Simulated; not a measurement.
# The pair H₂O···CHCl₃: a pair, distance and turn

Program: an electronic-structure code. Level of theory: RKS PBE-D4/def2-SVPD. These are calculated values, not measurements.

**1. Starting geometry**

8 atoms, charge 0, spin multiplicity 1.

Atoms are counted from 1 here; the program's logs count them from 0.

Bond lengths: O1–H2 0.972 Å, O1–H3 0.971 Å, Cl4–C5 1.785 Å, C5–Cl6 1.790 Å, C5–Cl7 1.785 Å, C5–H8 1.104 Å. Angles: H2–O1–H3 105.5°, Cl4–C5–Cl6 111.0°, Cl4–C5–Cl7 111.2°, Cl4–C5–H8 108.3°, Cl6–C5–Cl7 111.0°, Cl6–C5–H8 107.0°, Cl7–C5–H8 108.3°.

As a file:

```
O    -0.12379   -0.05163   -1.86663
H     0.19152    0.78483   -2.24787
H    -0.38678   -0.59882   -2.62472
Cl   -1.53417   -0.23526    2.04897
C     0.04822   -0.05133    1.24380
Cl    0.66122    1.62268    1.40954
Cl    1.23194   -1.23028    1.87220
H    -0.08826   -0.24010    0.16471
```

This geometry comes from a loose relaxation at PBE in a small basis, which is not shown.

**5. Plan of the scan**

The axes are (1) distance H8···O1: 9 values from 1.710 to 3.710 Å; (2) turn of O1, H2, H3 about its own atom O1: 8 values from −180 to 135 °, periodic.

Nothing else is relaxed (both partners rigid). Energies count from the two partners far apart, frozen as in the relaxed pair, each in its own basis (no counterpoise correction). Points are written as (first, second).

(The set-up runs are not shown.)

**6. Grid point (2.217 Å, 135°)**

File input.yaml:

```yaml
crystal:
  periodic: [false, false, false]
  atoms:
    - { symbol: O, position_ang: [-0.128673, -0.031328, -2.048031] }
    - { symbol: H, position_ang: [-0.440559, -0.891529, -2.375348] }
    - { symbol: H, position_ang: [-0.105987, -0.115124, -1.080624] }
    - { symbol: Cl, position_ang: [-1.541398, -0.234587, 2.019403] }
    - { symbol: C, position_ang: [0.056046, -0.044294, 1.245553] }
    - { symbol: Cl, position_ang: [0.676616, 1.621313, 1.457592] }
    - { symbol: Cl, position_ang: [1.22079, -1.244734, 1.869379] }
    - { symbol: H, position_ang: [-0.063919, -0.210703, 0.160752] }
basis:
  gaussian: { orbitals: def2-SVPD }
hamiltonian:
  xc: pbe
  dispersion: d4
output:
  forces: true
```

Launch:

```bash
$ dft run input.yaml --threads 1 --pin off --max-ram 2560MiB --backend cpu --events-out ev --progress --plain --runs-dir out
```

Q: Estimate wall time and peak memory on 1 thread of Intel Xeon Platinum 8488C (Sapphire Rapids), shared host.

About 3.6 s, with a peak of 0.21 GiB.
